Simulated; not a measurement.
System: chalcopyrite AgGaSe2. Method: RPBE (PAW).

Run with plane-wave cutoff 520 eV, 8×8×8 k mesh, Fermi–Dirac smearing 0.01 eV, no spin polarisation, scalar-relativistic PAW data made under PBE.

On both sides of the equilibrium volume: at 26.328 Å³/atom the pressure is 0.91 GPa and the direct gap at Γ 0.319 eV; at 27.402 Å³/atom they are -0.79 GPa and 0.243 eV. The fitted bulk modulus is 42.6 GPa.

### Question
Work out the volume deformation potential of this gap and its pressure coefficient, in two ways.

### Answer
a_V = dE_g/d ln V = (0.243 − 0.319)/ln(27.402/26.328) = -1.90 eV. Since dP = −B d ln V, dE_g/dP = −a_V/B = 45 meV/GPa. Straight from the pressures: (0.319 − 0.243)/(0.91 − (-0.79)) = 45 meV/GPa. At this level and over this range the gap at Γ widens under pressure.

Spin–orbit coupling is not included.

Note: the cell is over a tenth larger than the published one: the level's own overestimate first of all, though another phase or state, or a fault of the published cell, is possible; the bulk modulus comes from volumes at which shape and atoms were relaxed.

The program is an electronic-structure code.
